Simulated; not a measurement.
**U-wB97M-V/STO-3G run of C2HN (SMILES C#C[N])**

Aim: the energy change on altering one bond length of C2HN at U-wB97M-V/STO-3G, from 2 runs. 

The calculation is run with an electronic-structure code.

52 further runs of the same task are left out: 8 that didn't finish, 44 set aside as unsound or not needed.

## 1. The molecule

The species is C2HN (4 atoms), meant as a triplet with charge 0. SMILES: `C#C[N]`. Geometry: relaxed at GFN2-xTB.

Bond lengths: C1–C2 1.271 Å, C2–N3 1.198 Å, C1–H4 1.050 Å. Angles: C1–C2–N3 179.4°, C2–C1–H4 178.8°.

## 2. The energy at U-wB97M-V/STO-3G

in.yaml

```yaml
crystal:
  periodic: [false, false, false]
  atoms:
    - {symbol: C, position_ang: [-0.395460, 0.475640, -0.264250]}
    - {symbol: C, position_ang: [0.356060, -0.419630, 0.235850]}
    - {symbol: N, position_ang: [1.073050, -1.260060, 0.699440]}
    - {symbol: H, position_ang: [-1.033650, 1.204050, -0.671050]}
basis:
  gaussian: {orbitals: STO-3G}
magnetization: {spin_polarized: true, initial_magnetization: 2}
hamiltonian: {xc: {name: wB97M-V}}
accuracy: high
```

Command:

```
$ dft run in.yaml --threads 1 --pin off --max-ram 2610MiB --events-out events.jsonl --progress --plain --runs-dir runs
```

What it wrote:

```text
Warning: RAYON_NUM_THREADS=1 ignored (pool sized by the plan → 1); use --threads N
Functional definition: wB97M-V
  name "wB97M-V"
  parameter omega = 0.3/bohr
  parameter cx = 0.15
  parameter cx01 = 1.007
  parameter cx10 = 0.259
  parameter css00 = 0.443
  parameter css04 = -1.437
  parameter css10 = -4.535
  parameter css20 = -3.390
  parameter css43 = 4.278
  parameter cos00 = 1.000
  parameter cos10 = 1.358
  parameter cos20 = 2.924
  parameter cos21 = -8.812
  parameter cos60 = -1.390
  parameter cos61 = 9.142
  parameter b = 6.0
  parameter c = 0.01
  gx(w, u) = 1 - cx + cx01*u + cx10*w
  gss(w, u) = css00 + css04*u^4 + css10*w + css20*w^2 + css43*w^4*u^3
  gos(w, u) = cos00 + cos10*w + (cos20 + cos21*u)*w^2 + (cos60 + cos61*u)*w^6
  exchange = spin_sum(e_x_unif_sr(omega)*gx(b97_w, b97_u_x)) + cx*exact_x_sr(omega) + exact_x_lr(omega)
  correlation = spin_sum(e_c_pw_mod_same_spin*gss(b97_w, b97_u_same))
      + integral(e_c_pw_mod_opposite_spin*gos(b97_w_opposite, b97_u_opposite)) + vv10(b, c)
270 factors; integrals over basis functions are off by at most 2.9e-8 eV
128 factors; integrals over basis functions are off by at most 6.4e-10 eV
mean field evaluation 1: about -3526.5874 eV, gradient 2.1e1 eV
mean field evaluation 2: about -3524.6199 eV, gradient 3.0e1 eV
mean field evaluation 4: about -3529.6702 eV, gradient 1.0e0 eV
mean field evaluation 8: about -3529.6273 eV, gradient 4.1e-2 eV
mean field evaluation 16: about -3529.6273 eV, gradient 5.7e-6 eV
mean field -3529.62733935 eV, -129.7114122537 hartree, gradient 2.3e-8 eV, S^2 2.072559; 0 other end points of the search recorded, 0 dependent functions left out
reference -3529.62734101 eV, -129.7114123147 hartree; 11, 9 occupied and 5, 7 virtual orbitals, 270 factors
Total energy: -3529.62734101 eV, -129.7114123147 hartree
```

Run time: 17 s. Hardware: 1 thread of Arm Neoverse V1, shared host; peak memory 0.38 GiB.

## 3. The distorted shape, same level

input.yaml

```yaml
crystal:
  periodic: [false, false, false]
  atoms:
    - symbol: C
      position_ang: [-0.583330, 0.699446, -0.389268]
    - symbol: C
      position_ang: [0.356060, -0.419630, 0.235850]
    - symbol: "N"
      position_ang: [1.073050, -1.260060, 0.699440]
    - symbol: H
      position_ang: [-1.221520, 1.427856, -0.796068]
basis:
  gaussian: {orbitals: STO-3G}
hamiltonian: {xc: {name: wB97M-V}}
accuracy: high
magnetization: {spin_polarized: true, initial_magnetization: 2}
```

Command:

```
$ dft run input.yaml --threads 1 --pin off --max-ram 2610MiB --events-out events.jsonl --progress --plain --runs-dir runs
```

What it wrote, shortened:

```text
Warning: RAYON_NUM_THREADS=1 ignored (pool sized by the plan → 1); use --threads N
Functional definition: wB97M-V
  name "wB97M-V"
[...]
  gx(w, u) = 1 - cx + cx01*u + cx10*w
  gss(w, u) = css00 + css04*u^4 + css10*w + css20*w^2 + css43*w^4*u^3
  gos(w, u) = cos00 + cos10*w + (cos20 + cos21*u)*w^2 + (cos60 + cos61*u)*w^6
[...]
      + integral(e_c_pw_mod_opposite_spin*gos(b97_w_opposite, b97_u_opposite)) + vv10(b, c)
267 factors; integrals over basis functions are off by at most 2.0e-8 eV
132 factors; integrals over basis functions are off by at most 5.3e-10 eV
[...]
mean field -3528.46740833 eV, -129.6687855752 hartree, gradient 5.2e-8 eV, S^2 2.039682; 0 other end points of the search recorded, 0 dependent functions left out
reference -3528.46741005 eV, -129.6687856382 hartree; 11, 9 occupied and 5, 7 virtual orbitals, 267 factors
Total energy: -3528.46741005 eV, -129.6687856382 hartree
```

Wall time 17 s (1 thread of Arm Neoverse V1, shared host); peak memory 0.38 GiB.

## 4. Summary of results

At U-wB97M-V/STO-3G:

| quantity | value |
| --- | --- |
| first shape: total energy | -129.71141 Eh |
| first shape: ⟨S²⟩ | 2.073 |
| distorted shape: total energy | -129.66879 Eh |
| distorted shape: ⟨S²⟩ | 2.040 |
| energy change with the C1–C2 bond stretched from 1.271 to 1.589 Å | 1.160 eV |

With the C1–C2 bond stretched from 1.271 to 1.589 Å the energy rises by 1.16 eV (27 kcal/mol). The first shape isn't relaxed at this level, so the change isn't measured from a minimum. The minimal basis adds a large error of its own.
